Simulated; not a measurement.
The input, for the program:

```yaml
crystal:
  periodic: [false, false, false]
  atoms:
    - {symbol: P, position_ang: [0.000000, 0.000000, 0.000000]}
    - {symbol: H, position_ang: [0.000000, 0.000000, 1.434200]}
basis:
  gaussian: {orbitals: STO-3G}
total_charge: 1
magnetization: {spin_polarized: true, initial_magnetization: 1}
correlation: {method: ccsdt_q_b, electrons: outside_noble_gas}
```

```sh
$ dft run in.yaml --threads 1 --pin off --events-out ev --progress --plain --max-ram 2393MiB
```

(1) Roughly how long does this take on 1 thread of Arm Neoverse V1, shared host, and how much host memory?

```
144 factors; integrals over basis functions are off by at most 2.2e-8 eV
mean field evaluation 1: about -9175.3505 eV, gradient 2.0e0 eV
mean field evaluation 2: about -9175.3507 eV, gradient 1.9e0 eV
mean field evaluation 4: about -9175.3945 eV, gradient 2.7e-1 eV
mean field evaluation 8: about -9175.3965 eV, gradient 2.1e-6 eV
mean field evaluation 16: about -9175.3965 eV, gradient 1.4e-3 eV
mean field evaluation 32: about -9175.3904 eV, gradient 1.4e-1 eV
mean field evaluation 64: about -9172.5516 eV, gradient 2.9e-4 eV
mean field evaluation 96: about -9172.7653 eV, gradient 1.3e-4 eV
mean field -9175.39654167 eV, -337.1896035993 hartree, gradient 2.1e-6 eV, S^2 0.753523; 7 other end points of the search recorded, 0 dependent functions left out
determinant -9175.39654167 eV, -337.1896035993 hartree, with singles and doubles -9176.38709061 eV, -337.2260056012 hartree
determinant -9172.76534174 eV, -337.0929087854 hartree, with singles and doubles -9173.91047493 eV, -337.1349916539 hartree
determinant -9172.55158013 eV, -337.0850531908 hartree, with singles and doubles -9174.47744857 eV, -337.1558275509 hartree
5 core orbitals not correlated: weight in the atoms' cores, before any rotation towards them, 1.000 or more for the frozen orbitals, at most 0.000 for the correlated occupied ones
reference -9175.39654167 eV, -337.1896035993 hartree; 3, 2 occupied and 2, 3 virtual orbitals, 144 factors
second order -0.59533637 eV of doubles, -0.00000000 eV of singles
cycle   1  -0.82223389 eV  change   -2.3e-1 eV  update   4.8e-2
cycle   2  -0.98939190 eV  change   -1.7e-1 eV  update   2.2e-2
cycle   3  -0.99004758 eV  change   -6.6e-4 eV  update   3.5e-3
cycle   4  -0.99197315 eV  change   -1.9e-3 eV  update   1.3e-3
cycle   5  -0.99158975 eV  change    3.8e-4 eV  update   4.3e-4
cycle   6  -0.99171580 eV  change   -1.3e-4 eV  update   9.4e-5
cycle   7  -0.99175289 eV  change   -3.7e-5 eV  update   4.0e-5
cycle   8  -0.99173254 eV  change    2.0e-5 eV  update   8.8e-6
cycle   9  -0.99174376 eV  change   -1.1e-5 eV  update   2.5e-6
cycle  10  -0.99174066 eV  change    3.1e-6 eV  update   7.3e-7
cycle  11  -0.99174078 eV  change   -1.2e-7 eV  update   1.7e-7
perturbative correction -0.00041693 eV, -0.0000153218 hartree
Total energy: -9176.38869937 eV, -337.2260647224 hartree
```

Answers

(1) 0.87 s wall and 0.06 GiB.
